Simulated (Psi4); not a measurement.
**CH2F2O (SMILES OC(F)F): wB97X-D/6-31G(d) (spherical functions, sweep point 4)**

What is the vertical singlet–triplet gap of CH2F2O at wB97X-D/6-31G* (spherical functions, sweep point 4)? 

The calculation is run with Psi4 1.11.

13 further runs of the same task are left out: 10 that didn't finish, 3 set aside as unsound or not needed.

## 1. The molecule

The species is CH2F2O (6 atoms), meant as a singlet with charge 0. SMILES: `OC(F)F`. The coordinates come from a PBE0-D4/def2-TZVP relaxation. This is one conformer, not always the lowest.

Bond lengths: O1–C2 1.346 Å, C2–F3 1.355 Å, C2–F4 1.355 Å, O1–H5 0.966 Å, C2–H6 1.091 Å. Angles: O1–C2–F3 111.4°, O1–C2–F4 111.4°, F3–C2–F4 105.7°, O1–C2–H6 109.4°, F3–C2–H6 109.4°, F4–C2–H6 109.4°, C2–O1–H5 108.8°.

## 2. The energy at wB97X-D/6-31G(d) (spherical functions, sweep point 4)

Contents of job.in:

```
memory 1.6 GB

molecule {
  0 1
  O      0.095100     0.985600    -0.438500
  C      0.060600    -0.137800     0.302200
  F      0.876300    -1.092500    -0.208200
  F     -1.179700    -0.684300     0.315100
  H     -0.176600     0.772900    -1.340300
  H      0.366200     0.092100     1.323500
  symmetry c1
}

set globals {
  basis 6-31G*
  puream true
  scf_type pk
  dft_radial_points 99
  dft_spherical_points 590
}

E = energy("wb97x-d")
```

On the command line:

```
$ psi4 job.in job.out -n 1
```

job.out:

```text
[...]
  Running in c1 symmetry.
[...]
  Nuclear repulsion =  134.988354426899463
[...]
  Multiplicity = 1
[...]
  Nalpha       = 17
  Nbeta        = 17
[...]
    Number of basis functions: 60
[...]
   @RKS iter   1:  -314.00308931025205   -3.28114e-01   9.67734e-03 DIIS/ADIIS
[...]
   @RKS iter   8:  -314.12122390529345   -1.88964e-08   4.91607e-07 DIIS
[...]
    Orbital Energies [Eh]
    ---------------------
    Doubly Occupied:
       1A    -24.828487     2A    -24.828434     3A    -19.308889
       4A    -10.501427     5A     -1.368816     6A     -1.297207
       7A     -1.177376     8A     -0.798804     9A     -0.683068
      10A     -0.646740    11A     -0.645067    12A     -0.546165
      13A     -0.514762    14A     -0.485200    15A     -0.477319
      16A     -0.461255    17A     -0.425606
[...]
  @RKS Final Energy:  -314.12122390529345
   => Energetics <=
    Nuclear Repulsion Energy =            134.9883544268994626
    One-Electron Energy =                -703.0573550602654223
    Two-Electron Energy =                 279.1054695947150321
    DFT Exchange-Correlation Energy =     -25.1569235440195591
    Empirical Dispersion Energy =          -0.0007693226230040
    VV10 Nonlocal Energy =                  0.0000000000000000
    Total Energy =                       -314.1212239052934478
[...]
 Multipole Moments:
 ------------------------------------------------------------------------------------
     Multipole            Electronic (a.u.)      Nuclear  (a.u.)        Total (a.u.)
 ------------------------------------------------------------------------------------
 L = 1.  Multiply by 2.5417464519 to convert [e a0] to [Debye]
 Dipole X            :         -0.4731681            0.4640744           -0.0090937
 Dipole Y            :         -2.2873528            2.4898762            0.2025233
 Dipole Z            :         -0.0746464           -0.1188417           -0.1934881
 Magnitude           :                                                    0.2802428
[...]
```

Run time: 7.2 s. Hardware: 1 thread of Intel Xeon 6975P-C (Granite Rapids), shared host; peak memory 0.8 GiB.

## 3. The triplet

Contents of input.inp:

```
memory 1600 mb

molecule {
  0 3
  O      0.095100     0.985600    -0.438500
  C      0.060600    -0.137800     0.302200
  F      0.876300    -1.092500    -0.208200
  F     -1.179700    -0.684300     0.315100
  H     -0.176600     0.772900    -1.340300
  H      0.366200     0.092100     1.323500
  symmetry c1
}

set {
  basis                6-31G*
  reference            uks
  puream               true
  scf_type             pk
  dft_radial_points    99
  dft_spherical_points 590
  maxiter              150
}

energy_value, wavefunction = energy('wb97x-d', return_wfn=True)
print_variables()
```

On the command line:

```
$ psi4 -n 1 input.inp input.out
```

input.out:

```text
[...]
  Running in c1 symmetry.
[...]
  Nuclear repulsion =  134.988354426899463
[...]
  Multiplicity = 3
[...]
  Nalpha       = 18
  Nbeta        = 16
[...]
    Number of basis functions: 60
[...]
   @UKS iter   1:  -313.48955809121190    1.85417e-01   1.09757e-02 DIIS/ADIIS
[...]
   @UKS iter  12:  -313.76373880385279   -3.32113e-08   6.70055e-07 DIIS
[...]
   @S^2 Observed:                2.003587114E+00
[...]
    Orbital Energies [Eh]
    ---------------------
    Alpha Occupied:
       1A    -24.892525     2A    -24.892474     3A    -19.467502
       4A    -10.561821     5A     -1.434233     6A     -1.356301
       7A     -1.313851     8A     -0.872568     9A     -0.756698
      10A     -0.725061    11A     -0.720472    12A     -0.630560
      13A     -0.618956    14A     -0.571489    15A     -0.556547
      16A     -0.535534    17A     -0.517354    18A     -0.086385
    Alpha Virtual:
      19A      0.178436    20A      0.181832    21A      0.226197
      22A      0.265881    23A      0.521326    24A      0.529095
      25A      0.622613    26A      0.758114    27A      0.816394
[...]
  @UKS Final Energy:  -313.76373880385279
   => Energetics <=
    Nuclear Repulsion Energy =            134.9883544268994626
    One-Electron Energy =                -700.3455820810439718
    Two-Electron Energy =                 276.6618015788312732
    DFT Exchange-Correlation Energy =     -25.0675434059165774
    Empirical Dispersion Energy =          -0.0007693226230040
    VV10 Nonlocal Energy =                  0.0000000000000000
    Total Energy =                       -313.7637388038527888
[...]
 Multipole Moments:
 ------------------------------------------------------------------------------------
     Multipole            Electronic (a.u.)      Nuclear  (a.u.)        Total (a.u.)
 ------------------------------------------------------------------------------------
 L = 1.  Multiply by 2.5417464519 to convert [e a0] to [Debye]
 Dipole X            :         -0.0695334            0.4640744            0.3945410
 Dipole Y            :         -2.4673853            2.4898762            0.0224909
 Dipole Z            :          1.6520279           -0.1188417            1.5331862
 Magnitude           :                                                    1.5832967
[...]
```

It took 11 s on 1 thread of Intel Xeon 6975P-C (Granite Rapids), shared host; peak memory 0.79 GiB.

## 4. Results

At wB97X-D/6-31G* (spherical functions, sweep point 4):

| quantity | value |
| --- | --- |
| singlet: total energy | -314.12122 Eh |
| singlet: dipole moment | 0.71 D |
| singlet: HOMO energy | -11.58 eV |
| singlet: LUMO energy | 4.48 eV |
| singlet: HOMO–LUMO gap | 16.06 eV |
| singlet: dispersion energy | -2.02 kJ/mol |
| triplet: total energy | -313.76374 Eh |
| triplet: dipole moment | 4.02 D |
| triplet: HOMO energy (highest over α and β) | -2.35 eV |
| triplet: dispersion energy | -2.02 kJ/mol |
| triplet: ⟨S²⟩ | 2.004 |
| vertical energy of the triplet above the singlet | 9.728 eV |

In words: At this shape the triplet lies 9.73 eV (939 kJ/mol) above the singlet.
